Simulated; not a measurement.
Species: C$_{3}$H$_{4}$, charge 0, singlet. C3H4 (prop-1-yne, SMILES C#CC).
B3LYP-D3(BJ)/def2-TZVP minimum from the program:
```xyz
7

C     -0.0011    -0.0004     0.2181
C     -0.0068    -0.0029     1.4176
C      0.0060     0.0025    -1.2360
H     -0.0119    -0.0051     2.4795
H      0.0152     1.0232    -1.6237
H      0.8874    -0.5130    -1.6226
H     -0.8790    -0.5002    -1.6311
```

Wanted: enthalpy of formation at 298 K (by atomisation, with harmonic B3LYP-D3(BJ) thermal terms and the atoms' measured values of the G2/97 table; no spin-orbit terms), in kJ/mol. Open shells are spin-unrestricted; no spin-orbit coupling. CBS(X,Y): correlation extrapolated as X^-3, Hartree-Fock from the larger set (Q,5: extrapolated as (X+1)exp(-9√X)). A bracket is a step between two methods taken in the basis named. Functionals run without relativity, which enters their misses. '+ core + X2C': CCSD(T) terms for core correlation (cc-pwCVTZ) and scalar relativity (cc-pVTZ-DK). For partners of very few electrons the exact lower level stands in for a higher one.

Measured: 44.4 kcal/mol, 185.8 kJ/mol (Active Thermochemical Tables 1.112 (ions: stationary electron), as tabulated in the package chemicals); atomic spin-orbit terms, which the calculations lack, would raise the computed values.

Q: What does PBE/def2-TZVPD give here, and how do the other levels compare?

A: PBE gives 122.7 kJ/mol, 63.1 kJ/mol below it. Errors of the others: r2SCAN/def2-TZVPD 6.3; PBE0/def2-TZVPD -8.0; wB97M-V/def2-TZVPD 3.3; CCSD(T)/CBS(cc-pVQZ,cc-pV5Z) + core + X2C 1.5; CCSD(T)/CBS(cc-pVQZ,cc-pV5Z) + [CCSDT(Q) - CCSD(T)]/cc-pVDZ + core + X2C -0.7 kJ/mol. Nearer than PBE: r2SCAN/def2-TZVPD, PBE0/def2-TZVPD, wB97M-V/def2-TZVPD, CCSD(T)/CBS(cc-pVQZ,cc-pV5Z) + core + X2C, CCSD(T)/CBS(cc-pVQZ,cc-pV5Z) + [CCSDT(Q) - CCSD(T)]/cc-pVDZ + core + X2C.
